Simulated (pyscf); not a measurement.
5 gas-phase steps of one pattern: substitution at N on the doublet surface, H–N broken and Ge–N or N–Si formed. PySCF, gas phase, ωB97X-D3(BJ)/def2-SVP geometries. Electronic energies in kJ/mol, between the relaxed ends of the descent from the saddle (adducts or complexes of the species named), with the reactant end as zero; ΔE‡ and ΔE at ωB97X-D3(BJ)/def2-TZVP. Rows were drawn at random from the steps of this pattern with a verified saddle, stable references and a bound adduct at one end at least.

```json
[
 {"row": "1", "step": "F–Si•(F)–F + NH₃ → H₂N–Si(F)(F)–F + H•", "ΔE": "+13.4", "ΔE‡": "119.3"},
 {"row": "2", "step": "Cl–SiH•–Cl + NH₃ -> H₂N–SiH(Cl)–Cl + H•", "ΔE": "+36.5", "ΔE‡": "128.2"},
 {"row": "3", "step": "Cl–Si•(Cl)–Cl + NH₃ → H₂N–Si(Cl)(Cl)–Cl + H•", "ΔE": "+40.3", "ΔE‡": "132.9"},
 {"row": "4", "step": "Cl–GeH₂• + NH₃ → H₂N–GeH₂–Cl + H•", "ΔE": "+110.9", "ΔE‡": "166.1"},
 {"row": "5", "step": "Cl–Ge•(Cl)–Cl + NH₃ → H₂N–Ge(Cl)(Cl)–Cl + H•", "ΔE": "+144.4", "ΔE‡": "?"}
]
```

Problem. From a straight line through the complete rows, estimate the missing barrier and say how far the line can be trusted.

Solution. Over the 4 complete rows the means are +50.3 (ΔE) and 136.6 (ΔE‡); least squares gives b = 0.48 and a = 112.5 kJ/mol, with residuals of 1.1 kJ/mol (root mean square; largest 1.8, row 2). For row 5: 112.5 + 0.48 × (+144.4) = 181.8 kJ/mol, an extrapolation. The computed barrier is 196.7 kJ/mol, 14.9 over the line. The line follows the four fitted rows closely, but misses row 5 by far more than its residuals: a close fit to four rows doesn't make the line reliable beyond their range. Each barrier is that of the saddle found. Elements up to Kr have no core potential and no relativistic terms here.
